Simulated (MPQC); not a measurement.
# One shape, several levels: BN (boron nitride)

We compute a comparison of 5 runs (UHF/3-21G, UHF/def2-SVP, UB3LYP/6-31G*, UPBE0/def2-SVP, USVWN5/cc-pVTZ) of BN (boron nitride). 

The calculation is run with MPQC 2.3.1.

5 further runs of the same task are left out: 3 that didn't finish, 2 set aside as unsound or not needed.

### Step 1. The system as given

The species is BN (2 atoms), meant as a triplet with charge 0. As SMILES, `B#N`. The coordinates come from a GFN2-xTB relaxation.

Bond lengths: B1–N2 1.268 Å.

### Step 2. Energy and gradient at UHF/3-21G (run 1)

The input, input.in:

```
molecule<Molecule>: (
  symmetry = c1
  unit = angstrom
  { atoms geometry } = {
    B  [ 0.000000     0.000000     0.000000 ]
    N  [ 0.000000     0.000000     1.268430 ]
  }
)
basis<GaussianBasisSet>: (
  name = "3-21G"
  molecule = $:molecule
  basisdir = "."
  puream = yes
)
mpqc: (
  checkpoint = no
  savestate = no
  restart = no
  do_energy = yes
  do_gradient = yes
  optimize = no
  mole<UHF>: (
    molecule = $:molecule
    basis = $:basis
    total_charge = 0
    multiplicity = 3
    memory = 1000000000
    print_evals = yes
    print_npa = yes
    maxiter = 120
    value_accuracy = 1e-08
    guess_wavefunction<UHF>: (
      molecule = $:molecule
      total_charge = 0
      multiplicity = 3
      memory = 1000000000
      value_accuracy = 1e-3
      basis<GaussianBasisSet>: (
        name = "STO-3G"
        molecule = $:molecule
      )
    )
  )
)
```

The basis set 3-21G is read from a file made from the Basis Set Exchange's data (not shown).

On the command line:

```console
$ mpqc input.in > input.out
```

Output:

```text
MPQC: Massively Parallel Quantum Chemistry
[...]
      USCF::init: total charge = 0
[...]
      iter     1 energy =  -77.4585579729 delta = 5.34181e-01
[...]
  <S^2>      = 2.009785
  total scf energy =  -78.4969529980
[...]
Value of the MolecularEnergy:  -78.4969529980
  Gradient of the MolecularEnergy:
      1   -0.0000000000
      2   -0.0000000000
      3   -0.0483260981
      4    0.0000000000
      5    0.0000000000
      6    0.0483260981
  Function Parameters:
    value_accuracy    = 3.222282e-09 (1.000000e-08) (computed)
    gradient_accuracy = 3.222282e-07 (1.000000e-06) (computed)
    hessian_accuracy  = 0.000000e+00 (1.000000e-04)
[...]
      symmetry = c1
[...]
      nbasis = 18
[...]
    nalpha = 7
    nbeta = 5
[...]
```

It took 0.12 s on 1 thread of Arm Neoverse V1, shared host.

### Step 3. Energy and forces at UHF/def2-SVP (run 2)

The input, job.in:

```
molecule<Molecule>: (
  symmetry = c1
  unit = angstrom
  { atoms geometry } = {
    B  [ 0.000000       0.000000       0.000000 ]
    N  [ 0.000000       0.000000       1.268430 ]
  }
)
basis<GaussianBasisSet>: (
  name = "def2-SVP"
  molecule = $:molecule
  basisdir = "."
  puream = yes
)
mpqc: (
  checkpoint = no
  savestate = no
  restart = no
  do_energy = yes
  do_gradient = yes
  optimize = no
  mole<UHF>: (
    molecule = $:molecule
    basis = $:basis
    total_charge = 0
    multiplicity = 3
    memory = 1000000000
    print_evals = yes
    print_npa = yes
    maxiter = 120
    value_accuracy = 1e-08
    guess_wavefunction<UHF>: (
      molecule = $:molecule
      total_charge = 0
      multiplicity = 3
      memory = 1000000000
      value_accuracy = 1e-3
      basis<GaussianBasisSet>: (
        name = "STO-3G"
        molecule = $:molecule
      )
    )
  )
)
```

The basis set def2-SVP is read from a file made from the Basis Set Exchange's data (not shown).

On the command line:

```console
$ mpqc job.in > job.out
```

Output:

```text
MPQC: Massively Parallel Quantum Chemistry
[...]
      USCF::init: total charge = 0
[...]
      iter     1 energy =  -77.4585579729 delta = 5.34181e-01
[...]
  <S^2>      = 2.006455
  total scf energy =  -78.8750020848
[...]
Value of the MolecularEnergy:  -78.8750020848
  Gradient of the MolecularEnergy:
      1   -0.0000000000
      2    0.0000000000
      3   -0.0731014966
      4    0.0000000000
      5   -0.0000000000
      6    0.0731014966
  Function Parameters:
    value_accuracy    = 4.076714e-09 (1.000000e-08) (computed)
    gradient_accuracy = 4.076714e-07 (1.000000e-06) (computed)
    hessian_accuracy  = 0.000000e+00 (1.000000e-04)
[...]
      symmetry = c1
[...]
      nbasis = 28
[...]
    nalpha = 7
    nbeta = 5
[...]
```

It took 0.2 s on 1 thread of Arm Neoverse V1, shared host.

Runs 3 to 4 aren't shown in full; the table further down has their settings and results.

### Step 4. Energy and gradient at USVWN5/cc-pVTZ (run 5)

The input, input.in:

```
% BN
molecule<Molecule>: (
    symmetry = c1
    unit = angstrom
    { atoms geometry } = {
        B  [ 0.000000       0.000000       0.000000 ]
        N  [ 0.000000       0.000000       1.268430 ]
    }
)
basis<GaussianBasisSet>: (
    name = "cc-pVTZ"
    molecule = $:molecule
    basisdir = "."
    puream = yes
)
mpqc: (
    checkpoint = no
    savestate = no
    restart = no
    do_energy = yes
    do_gradient = yes
    optimize = no
    mole<UKS>: (
        molecule = $:molecule
        basis = $:basis
        total_charge = 0
        multiplicity = 3
        memory = 1000000000
        print_evals = yes
        print_npa = yes
        maxiter = 120
        value_accuracy = 1e-08
        functional<StdDenFunctional>: ( name = "SVWN5" )
        integrator<RadialAngularIntegrator>: ( grid = xfine )
        guess_wavefunction<UHF>: (
            molecule = $:molecule
            total_charge = 0
            multiplicity = 3
            memory = 1000000000
            value_accuracy = 1e-3
            basis<GaussianBasisSet>: (
                name = "STO-3G"
                molecule = $:molecule
            )
        )
    )
)
```

The basis set cc-pVTZ is read from a file made from the Basis Set Exchange's data (not shown).

On the command line:

```console
$ mpqc -o input.out input.in
```

Output:

```text
MPQC: Massively Parallel Quantum Chemistry
[...]
      USCF::init: total charge = 0
[...]
      iter     1 energy =  -77.4585579729 delta = 5.34181e-01
[...]
  Integrated electron density error = -0.000074335917
  iter     1 energy =  -78.4572222484 delta = 1.05302e-01
  Integrated electron density error = -0.000089438869
  iter     2 energy =  -78.6508058518 delta = 3.74303e-02
[...]
  Integrated electron density error = 0.000000228792
  iter    21 energy =  -78.6572300535 delta = 1.17385e-07
  Integrated electron density error = 0.000000228792
  iter    22 energy =  -78.6572300535 delta = 5.58002e-08
  Integrated electron density error = 0.000000228792
  iter    23 energy =  -78.6572300535 delta = 2.39951e-08
[...]
  <S^2>      = 2.003432
  total scf energy =  -78.6572300535
[...]
  Integrated electron density error = 0.000000228380
  Total Gradient:
[...]
Value of the MolecularEnergy:  -78.6572300535
  Gradient of the MolecularEnergy:
      1   -0.0000000012
      2   -0.0000000012
      3   -0.0405154393
      4    0.0000000012
      5    0.0000000012
      6    0.0405154393
  Unrestricted Kohn-Sham (UKS) Parameters:
    Function Parameters:
      value_accuracy    = 4.739432e-09 (1.000000e-08) (computed)
      gradient_accuracy = 4.739432e-07 (1.000000e-06) (computed)
      hessian_accuracy  = 0.000000e+00 (1.000000e-04)
[...]
        symmetry = c1
[...]
        nbasis = 60
[...]
      nalpha = 7
      nbeta = 5
[...]
```

It took 10 s on 1 thread of Arm Neoverse V1, shared host; peak memory 0.23 GiB.

### Step 5. All runs side by side

```
run                                level  integration grid  energy (Eh)   ⟨S²⟩  largest force (eV/Å)  wall time
  1                            UHF/3-21G                 –   -78.496953  2.010                 2.485     0.12 s
  2                         UHF/def2-SVP                 –   -78.875002  2.006                 3.759      0.2 s
  3  UB3LYP/6-31G* (spherical functions)             xfine   -79.360597  2.003                 1.926        6 s
  4                       UPBE0/def2-SVP             xfine   -79.202714  2.004                 2.059      7.8 s
  5                       USVWN5/cc-pVTZ             xfine   -78.657230  2.003                 2.083       10 s
```

### Step 6. What came out

```
                       quantity         value
            run 5: total energy  -78.65723 Eh
                    run 5: ⟨S²⟩         2.003
run 5: largest force on an atom    2.083 eV/Å
```

**Reading.** Totals of different functionals can't be ranked against each other. All runs together took 24 s, the longest 10 s.
